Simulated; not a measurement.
Equilibrium lattice constant a (Å) of 24 elemental metals, computed with PBE (plane waves, PAW) and with HSE06 (plane waves, PAW). The set holds measured phases with no doubt noted on the run or the magnetic state but for the caveats below. 19 more of the class have both values but aren't in it, for one of these reasons: built or high-temperature cells, doubts on the run or the magnetic state, unlike cells, values of zero, layered or molecular crystals, cells that aren't cubic. Solids without a value at one level (not run, failed, or a magnetic order lost), or held back for tests, aren't counted.

All rows, in order of the shift (worked out from unrounded values):

```json
[
 {"solid": "fcc Rh", "PBE": "3.830", "HSE06": "3.779", "shift (%)": "-1.33"},
 {"solid": "fcc Ir", "PBE": "3.871", "HSE06": "3.825", "shift (%)": "-1.19"},
 {"solid": "bcc V", "PBE": "2.997", "HSE06": "2.962", "shift (%)": "-1.15"},
 {"solid": "fcc Pt", "PBE": "3.970", "HSE06": "3.926", "shift (%)": "-1.12"},
 {"solid": "fcc Pd", "PBE": "3.943", "HSE06": "3.909", "shift (%)": "-0.86"},
 {"solid": "fcc Pb", "PBE": "5.040", "HSE06": "4.998", "shift (%)": "-0.84"},
 {"solid": "bcc Mo", "PBE": "3.161", "HSE06": "3.136", "shift (%)": "-0.77"},
 {"solid": "fcc Au", "PBE": "4.158", "HSE06": "4.126", "shift (%)": "-0.76"},
 {"solid": "bcc W", "PBE": "3.184", "HSE06": "3.163", "shift (%)": "-0.64"},
 {"solid": "fcc Al", "PBE": "4.040", "HSE06": "4.019", "shift (%)": "-0.52"},
 {"solid": "bcc Nb", "PBE": "3.310", "HSE06": "3.296", "shift (%)": "-0.42"},
 {"solid": "bcc Ta", "PBE": "3.319", "HSE06": "3.306", "shift (%)": "-0.39"},
 {"solid": "fcc Ni", "PBE": "3.519", "HSE06": "3.511", "shift (%)": "-0.24"},
 {"solid": "fcc Ag", "PBE": "4.147", "HSE06": "4.140", "shift (%)": "-0.19"},
 {"solid": "fcc Cu", "PBE": "3.629", "HSE06": "3.633", "shift (%)": "+0.10"},
 {"solid": "bcc Na", "PBE": "4.197", "HSE06": "4.225", "shift (%)": "+0.68"},
 {"solid": "bcc Li", "PBE": "3.435", "HSE06": "3.463", "shift (%)": "+0.82"},
 {"solid": "bcc K", "PBE": "5.284", "HSE06": "5.331", "shift (%)": "+0.89"},
 {"solid": "bcc Rb", "PBE": "5.670", "HSE06": "5.728", "shift (%)": "+1.03"},
 {"solid": "fcc Ca", "PBE": "5.526", "HSE06": "5.591", "shift (%)": "+1.17"},
 {"solid": "bcc Cs", "PBE": "6.162", "HSE06": "6.247", "shift (%)": "+1.38"},
 {"solid": "fcc Sr", "PBE": "6.030", "HSE06": "6.119", "shift (%)": "+1.48"},
 {"solid": "bcc Ba", "PBE": "5.021", "HSE06": "5.123", "shift (%)": "+2.03"},
 {"solid": "bcc Fe", "PBE": "2.831", "HSE06": "2.912", "shift (%)": "+2.85"}
]
```

The shift from PBE to HSE06 has a median of -0.31 %, and eight in ten lie between -1.14 % and +1.45 %; HSE06 is the larger in 10 of 24.

The program's runs of these crystals have no spin polarisation, but for bcc Fe, fcc Ni. A magnetic state wasn't tried for fcc Pd, bcc V, fcc Pt, fcc Rh with meta-GGA or hybrid levels, which favour moments.

Density-functional runs with spin start from parallel moments for bcc Fe, parallel moments for fcc Ni.

Spin–orbit coupling is left out, also for the solids with elements from indium on (bcc Ta, fcc Pt, bcc Ba, bcc W, fcc Ir, bcc Cs, fcc Pb, fcc Au); its size isn't shown.

The program's density-functional and Hartree–Fock values are scalar-relativistic unless marked +SOC, with PAW data made under PBE.
